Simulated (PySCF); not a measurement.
Gas-phase reaction: Al(CH3)2OH + C4H6 (butadiene) → AlOH + 2 C3H6 (cyclic)

Energies from PySCF, thermal terms from the rigid-rotor harmonic-oscillator model, ideal gas at 1 bar. † marks an energy on the PBE0/def2-TZVP geometry and frequencies; other levels use their own. All species are closed-shell singlets. Al(CH3)2OH: computed as isolated molecules; such fragments, hydroxides, amides, oligomers or adducts are transient or little studied in the gas.

BLYP/def2-TZVP† gives ΔH°(298 K) = 202 kJ.

What do LDA/def2-TZVP†, PBE0/def2-TZVP, HF/def2-TZVP† give?

LDA/def2-TZVP†: 159 kJ; PBE0/def2-TZVP: 162 kJ; HF/def2-TZVP†: 185 kJ. For scale, ΔH°(298 K) is 202 kJ at this level, 173 kJ at ωB97M-V/def2-TZVP†, and runs from 148 to 202 kJ over the 16 levels computed.
